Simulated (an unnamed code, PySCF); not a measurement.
For zinc-blende AlN (metastable phase), PBEsol-D3(BJ) (plane waves, PAW; the unnamed code) gives:

| Quantity | Value |
|---|---|
| lattice parameter a | 4.352 Å |
| bulk modulus | 207 GPa |
| cohesive energy | 6.30 eV/atom |

Q: What does Hartree–Fock (GTH pseudopotentials, Gaussian basis; PySCF) give for the same quantities?

A: 
- lattice constant a: 4.339 Å (uncertain by about 0.02 Å, so no change is resolved)
- bulk modulus: 230 GPa (rises by 11 %)
- cohesive energy: 3.93 eV/atom (decreases by 2.37 eV/atom)

Changes are worked out from the printed values.

Unless a cell is named, each level is at its own relaxed cell (PBEsol-D3(BJ) 10.31, Hartree–Fock 10.21 Å³/atom).

The unnamed code's density-functional and Hartree–Fock values are scalar-relativistic unless marked +SOC, with PAW data made under PBE.
